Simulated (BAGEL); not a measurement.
# C3H3FN+ (SMILES C[c+]1nc1F): B3LYP/6-31G(d) (density fitting with qzvpp-jkfit, spherical functions)

Aim: the energy change on altering one bond length of C3H3FN+ at B3LYP/6-31G* (density fitting with qzvpp-jkfit, spherical functions), from 2 runs. 

Program for the calculation: BAGEL 1.2.2.

1 further run of the same task is left out (set aside as unsound or not needed). Runs told in other sessions of the task aren't counted.

**1. The system as given**

C3H3FN+: 8 atoms, total charge +1, spin state singlet. As SMILES, `C[c+]1nc1F`. The coordinates come from a GFN2-xTB relaxation.

Bond lengths: C1–C2 1.407 Å, C2–N3 1.370 Å, C2–C4 1.385 Å, N3–C4 1.315 Å, C4–F5 1.251 Å, C1–H6 1.090 Å, C1–H7 1.102 Å, C1–H8 1.102 Å. Some angles: C1–C2–N3 145.5°, C1–C2–C4 157.4°, N3–C2–C4 57.0°, C2–N3–C4 62.0°, C2–C4–N3 60.9°, C2–C4–F5 153.4°, N3–C4–F5 145.6°, C2–C1–H6 114.0°, C2–C1–H7 109.3°, C2–C1–H8 109.1°.

**2. A single-point energy at B3LYP/6-31G(d) (density fitting with qzvpp-jkfit, spherical functions)**

job.json

```json
{ "bagel" : [

{
  "title" : "molecule",
  "basis" : "6-31gs.json",
  "df_basis" : "qzvpp-jkfit",
  "angstrom" : "true",
  "geometry" : [
    { "atom" : "C", "xyz" : [      -0.832700,      -0.532420,       0.544270 ] },
    { "atom" : "C", "xyz" : [       0.268230,      -0.014620,      -0.162890 ] },
    { "atom" : "N", "xyz" : [       1.412850,      -0.319110,      -0.852260 ] },
    { "atom" : "C", "xyz" : [       1.090790,       0.949520,      -0.721740 ] },
    { "atom" : "F", "xyz" : [       1.413460,       2.129180,      -0.984680 ] },
    { "atom" : "H", "xyz" : [      -1.503420,       0.229600,       0.940930 ] },
    { "atom" : "H", "xyz" : [      -0.471850,      -1.203580,       1.340210 ] },
    { "atom" : "H", "xyz" : [      -1.377350,      -1.238560,      -0.103830 ] }
  ]
},

{ "title" : "ks", "xc_func" : "b3lyp", "charge" : 1 },

{ "title" : "print", "file" : "orbitals.molden", "orbitals" : "true" }

]}
```

The basis set 6-31G* is read from a file made from the Basis Set Exchange's data (not shown).

On the command line:

```console
$ BAGEL_NUM_THREADS=1 BAGEL job.json > job.out
```

Log:

```text
* using 1 threads per process

  ===============================================================
  ===============================================================

  *** Geometry ***

  { "atom" : "C", "xyz" : [     -1.573575,     -1.006128,      1.028521 ] },
  { "atom" : "C", "xyz" : [      0.506881,     -0.027628,     -0.307817 ] },
  { "atom" : "N", "xyz" : [      2.669900,     -0.603031,     -1.610538 ] },
  { "atom" : "C", "xyz" : [      2.061294,      1.794333,     -1.363891 ] },
  { "atom" : "F", "xyz" : [      2.671052,      4.023567,     -1.860776 ] },
  { "atom" : "H", "xyz" : [     -2.841052,      0.433881,      1.778100 ] },
  { "atom" : "H", "xyz" : [     -0.891667,     -2.274437,      2.532630 ] },
  { "atom" : "H", "xyz" : [     -2.602814,     -2.340539,     -0.196210 ] },

  Number of auxiliary basis functions:      433

  Since a DF basis is specified, we compute 2- and 3-index integrals:
    o Being stored without compression. Storage requirement is 0.020 GB

  Number of basis functions:       76
  Number of electrons      :       37

    * METHOD: MOLECULE                             0.16

  *** Kohn-Sham DFT ***

    * Removing 14804 points whose weight is below 1.00e-10
    * Grid points: 104444

  === Nuclear Repulsion ===
   154.7415038791

       - DIIS with orbital gradients will be used.

  === KS iteration (b3lyp / 6-31gs.json) ===
      0       -228.18361008          0.16212158           0.24
      1       -154.38180127          0.22019049           0.23
      2       -178.06299361          0.18074588           0.26
      3       -258.46545650          0.16705900           0.25
      4       -256.43922932          0.15617905           0.23
      5       -265.52333385          0.09640176           0.23
      6       -269.01092424          0.06133623           0.23
      7       -265.22165426          0.09745827           0.23
      8       -265.22464297          0.10681166           0.29
      9       -270.24651399          0.01227033           0.23
     10       -270.26390934          0.01147658           0.23
     11       -270.29835445          0.00434631           0.23
     12       -270.30509906          0.00089154           0.23
     13       -270.30527141          0.00062743           0.23
     14       -270.30540824          0.00015279           0.23
     15       -270.30541410          0.00007217           0.24
     16       -270.30541574          0.00001266           0.23
     17       -270.30541580          0.00000464           0.23
     18       -270.30541580          0.00000232           0.23
     19       -270.30541581          0.00000095           0.23
     20       -270.30541581          0.00000035           0.23
     21       -270.30541581          0.00000009           0.23
     22       -270.30541581          0.00000002           0.24
     23       -270.30541581          0.00000002           0.24
     24       -270.30541581          0.00000000           0.23
    * SCF iteration converged.

    * Permanent dipole moment:
           (    0.928845,     0.362121,    -0.585345) a.u.

    * METHOD: KS                                   6.32

    * METHOD: PRINT                                0.01

  ===============================================================
```

Wall time 6.9 s (1 thread of Arm Neoverse V2, shared host); peak memory 0.37 GiB.

**3. The distorted shape, same level**

job.json

```json
{ "bagel" : [

{
  "title" : "molecule",
  "basis" : "6-31gs.json",
  "df_basis" : "qzvpp-jkfit",
  "angstrom" : "true",
  "geometry" : [
    { "atom" : "C", "xyz" : [   -1.121372,    0.004493,   -0.092464 ] },
    { "atom" : "C", "xyz" : [   -0.020442,    0.522293,   -0.799624 ] },
    { "atom" : "N", "xyz" : [    1.124178,    0.217803,   -1.488994 ] },
    { "atom" : "C", "xyz" : [    0.802118,    1.486433,   -1.358474 ] },
    { "atom" : "F", "xyz" : [    1.124788,    2.666093,   -1.621414 ] },
    { "atom" : "H", "xyz" : [   -1.792092,    0.766513,    0.304196 ] },
    { "atom" : "H", "xyz" : [   -0.471850,   -1.203580,    1.340210 ] },
    { "atom" : "H", "xyz" : [   -1.666022,   -0.701647,   -0.740564 ] }
  ]
},
{ "title" : "ks", "xc_func" : "b3lyp", "charge" : 1 },
{ "title" : "print", "file" : "orbitals.molden", "orbitals" : "true" }

]}
```

The basis set 6-31G* is read from a file made from the Basis Set Exchange's data (not shown).

On the command line:

```console
$ BAGEL_NUM_THREADS=1 BAGEL job.json > job.out
```

Log:

```text
* using 1 threads per process

  ===============================================================
  ===============================================================

  *** Geometry ***

  { "atom" : "C", "xyz" : [     -2.119086,      0.008491,     -0.174732 ] },
  { "atom" : "C", "xyz" : [     -0.038630,      0.986991,     -1.511070 ] },
  { "atom" : "N", "xyz" : [      2.124389,      0.411588,     -2.813791 ] },
  { "atom" : "C", "xyz" : [      1.515783,      2.808951,     -2.567144 ] },
  { "atom" : "F", "xyz" : [      2.125541,      5.038186,     -3.064028 ] },
  { "atom" : "H", "xyz" : [     -3.386563,      1.448500,      0.574847 ] },
  { "atom" : "H", "xyz" : [     -0.891667,     -2.274437,      2.532630 ] },
  { "atom" : "H", "xyz" : [     -3.148325,     -1.325921,     -1.399463 ] },

  Number of auxiliary basis functions:      433

  Since a DF basis is specified, we compute 2- and 3-index integrals:
    o Being stored without compression. Storage requirement is 0.020 GB

  Number of basis functions:       76
  Number of electrons      :       37

    * METHOD: MOLECULE                             0.16

  *** Kohn-Sham DFT ***

    * Removing 13912 points whose weight is below 1.00e-10
    * Grid points: 105336

  === Nuclear Repulsion ===
   152.4048746470

       - DIIS with orbital gradients will be used.

  === KS iteration (b3lyp / 6-31gs.json) ===
      0       -229.00417094          0.16103381           0.25
      1       -155.47829759          0.21786288           0.27
      2       -179.76395009          0.17982087           0.29
      3       -261.04757428          0.14317208           0.24
      4       -254.89659392          0.13997158           0.24
      5       -264.82131813          0.09948128           0.24
      6       -266.29551954          0.09095424           0.24
      7       -246.85212422          0.17309350           0.31
      8       -249.65760389          0.15467820           0.24
      9       -269.37891354          0.04647602           0.24
     10       -267.98027775          0.05375831           0.23
     11       -270.05128526          0.01645221           0.24
     12       -269.98217353          0.01737045           0.24
     13       -270.17049702          0.00590926           0.24
     14       -270.18129472          0.00315858           0.24
     15       -270.18490915          0.00080200           0.24
     16       -270.18501419          0.00058945           0.23
     17       -270.18512752          0.00005703           0.24
     18       -270.18512766          0.00004329           0.24
     19       -270.18512812          0.00003617           0.24
     20       -270.18512861          0.00001502           0.24
     21       -270.18512868          0.00000397           0.23
     22       -270.18512869          0.00000108           0.23
     23       -270.18512869          0.00000092           0.23
     24       -270.18512869          0.00000019           0.23
     25       -270.18512869          0.00000013           0.23
     26       -270.18512869          0.00000003           0.23
     27       -270.18512869          0.00000002           0.23
     28       -270.18512869          0.00000001           0.23
    * SCF iteration converged.

    * Permanent dipole moment:
           (    0.982044,     0.591380,    -0.881821) a.u.

    * METHOD: KS                                   7.43

    * METHOD: PRINT                                0.01

  ===============================================================
```

Run time: 8.1 s. Hardware: 1 thread of Arm Neoverse V2, shared host; peak memory 0.37 GiB.

**4. Results**

At B3LYP/6-31G* (density fitting with qzvpp-jkfit, spherical functions):

```
                                                         quantity          value
                                        first shape: total energy  -270.30542 Eh
                                         first shape: HOMO energy      -15.24 eV
                                         first shape: LUMO energy       -8.79 eV
                                       first shape: HOMO–LUMO gap        6.45 eV
                                    distorted shape: total energy  -270.18513 Eh
                                     distorted shape: HOMO energy      -14.28 eV
                                     distorted shape: LUMO energy       -9.53 eV
                                   distorted shape: HOMO–LUMO gap        4.75 eV
energy change with the C1–H7 bond stretched from 1.102 to 1.983 Å       3.273 eV
```

With the C1–H7 bond stretched from 1.102 to 1.983 Å the energy rises by 3.27 eV (316 kJ/mol). The first shape isn't relaxed at this level, so the change isn't measured from a minimum.
